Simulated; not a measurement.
in.yaml

```yaml
crystal:
  periodic: [false, false, false]
  atoms:
    - {symbol: Ge, position_ang: [0.000000, -0.091093, 1.580819]}
    - {symbol: B, position_ang: [0.000000, 1.017297, 0.000000]}
    - {symbol: Ge, position_ang: [0.000000, -0.091093, -1.580819]}
    - {symbol: H, position_ang: [0.000000, 2.218380, 0.000000]}
basis:
  gaussian: {orbitals: cc-pVDZ}
magnetization: {spin_polarized: false}
correlation: {method: ccsd, electrons: valence, diis_vectors: 4}
output: {forces: true}
```

```sh
$ dft run in.yaml --threads 1 --pin off --events-out ev --progress --plain --max-ram 2393MiB
```

Log:

```
833 factors; integrals over basis functions are off by at most 1.3e-3 eV
mean field evaluation 1: about -113628.3396 eV, gradient 2.2e1 eV
mean field evaluation 2: about -113628.3443 eV, gradient 2.2e1 eV
mean field evaluation 4: about -113630.2709 eV, gradient 2.6e0 eV
mean field evaluation 8: about -113630.3521 eV, gradient 1.4e-3 eV
mean field evaluation 16: about -113630.3476 eV, gradient 2.0e-1 eV
mean field evaluation 32: about -113627.4521 eV, gradient 2.4e-1 eV
mean field -113630.35208887 eV, -4175.8384178470 hartree, gradient 1.6e-6 eV, S^2 0.000000; 1 other end points of the search recorded, 0 dependent functions left out; unrestricted orbitals would lower it
determinant -113630.35208887 eV, -4175.8384178470 hartree, with singles and doubles -113638.59473493 eV, -4176.1413295026 hartree
determinant -113627.45221079 eV, -4175.7318492932 hartree, with singles and doubles -113635.46552541 eV, -4176.0263331737 hartree
19 core orbitals not correlated: weight in the atoms' cores, before any rotation towards them, 1.000 or more for the frozen orbitals, at most 0.000 for the correlated occupied ones
reference -113630.35208887 eV, -4175.8384178470 hartree; 16, 16 occupied and 38, 38 virtual orbitals, 833 factors
second order -7.33099268 eV of doubles, -0.00000000 eV of singles
cycle   1  -8.24154783 eV  change    1.1e-3 eV  update   3.2e-3
cycle   2  -8.24356633 eV  change   -2.0e-3 eV  update   2.2e-3
cycle   3  -8.24258709 eV  change    9.8e-4 eV  update   1.5e-3
cycle   4  -8.24281700 eV  change   -2.3e-4 eV  update   5.2e-4
cycle   5  -8.24349950 eV  change   -6.8e-4 eV  update   1.9e-4
cycle   6  -8.24369599 eV  change   -2.0e-4 eV  update   4.8e-5
cycle   7  -8.24376035 eV  change   -6.4e-5 eV  update   2.4e-5
cycle   8  -8.24376290 eV  change   -2.5e-6 eV  update   1.2e-5
cycle   9  -8.24374429 eV  change    1.9e-5 eV  update   5.9e-6
cycle  10  -8.24374151 eV  change    2.8e-6 eV  update   3.3e-6
cycle  11  -8.24374385 eV  change   -2.3e-6 eV  update   1.8e-6
cycle  12  -8.24374527 eV  change   -1.4e-6 eV  update   8.6e-7
the calculation of the forces begins
Total energy: -113638.59583414 eV, -4176.1413698978 hartree
Atom 0 at     0.000000    -0.091093     1.580819 Å, force    -0.000000    -0.275258     0.363261 eV/Å
Atom 1 at     0.000000     1.017297     0.000000 Å, force     0.000000     0.283906     0.000000 eV/Å
Atom 2 at     0.000000    -0.091093    -1.580819 Å, force     0.000000    -0.275258    -0.363261 eV/Å
Atom 3 at     0.000000     2.218380     0.000000 Å, force    -0.000000     0.266610    -0.000000 eV/Å
Dipole moment:    -0.000000    -0.076770    -0.000000 e Å
```

Forces (eV/Å):
```
Ge   0.000 -0.275  0.363
B    0.000  0.284  0.000
Ge   0.000 -0.275 -0.363
H    0.000  0.267  0.000
```

Ran on 1 thread of Arm Neoverse V1, shared host: 13 s wall, 0.2 GiB peak host memory.
